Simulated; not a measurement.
**Telling isomers of CH4S2 apart by their spectra**

These gas-phase data were calculated for one isomer of CH4S2 at BLYP-D3(BJ)/def2-SVP (harmonic, unscaled wavenumbers; equilibrium rotational constants with average atomic masses):

* rotational constants: 16.07, 4.19, 3.482 GHz
* all wavenumbers above 1500 cm⁻¹: 3069, 3054, 2955, 2493
* dipole moment: 1.80 D (PBE0/def2-TZVPD)

Candidates:

(1) `SCS`, a singlet
(2) `CSS`, a singlet

Q: Which candidate do the data belong to?

A: Candidate (2). 3 modes lie between 2750 and 3290 cm⁻¹, one for each C–H bond, while (1) has 2.

The same quantities for all candidates:

```tsv
	rotational constants (GHz)	wavenumbers above 1500 cm⁻¹	dipole (D)	E above the lowest, BLYP-D3(BJ)/def2-SVP (kcal/mol)
(1)	26.12, 3.035, 2.844	3057, 2993, 2571, 2571	0.46	4.3
(2)	16.07, 4.19, 3.482	3069, 3054, 2955, 2493	1.80	0.0
```

Harmonic stretches to hydrogen usually lie a few per cent above observed fundamentals. Each candidate is one conformer. Programs: an electronic-structure code.

Run times: 6 timed runs behind this (inputs of 7 atoms) took 13 s to 1.9 min of wall time each (median 24 s), on one thread of AMD EPYC (Zen 3). The hosts were shared with other jobs. The program was a development build.
